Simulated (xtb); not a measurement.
Here is a job for xtb.
```
$ xtb mol.xyz --gfn 1 --chrg 2 --uhf 1 --json

# file mol.xyz
8

C      1.19309028    -0.36928823    -0.01550432
C     -0.00932706     0.48045677    -0.15550838
O     -1.20582994    -0.08620026     0.22487613
H     -1.93007401     0.51802160     0.03896304
H     -0.03898534     1.28106100    -0.87783908
H      2.07699739     0.24879310     0.13478836
H      1.06534748    -1.03511733     0.83459159
H      1.37077470    -0.99016743    -0.90343665
```

Task: What does this run give for the partial charges in atom order, total energy?

Result: 
```json
{
  "partial_charges_in_atom_order": "C1 0.05, C2 0.47, O3 -0.26, H4 0.52, H5 0.32, H6 0.27, H7 0.37, H8 0.27",
  "total_energy": "-10.177766 Ha"
}
```
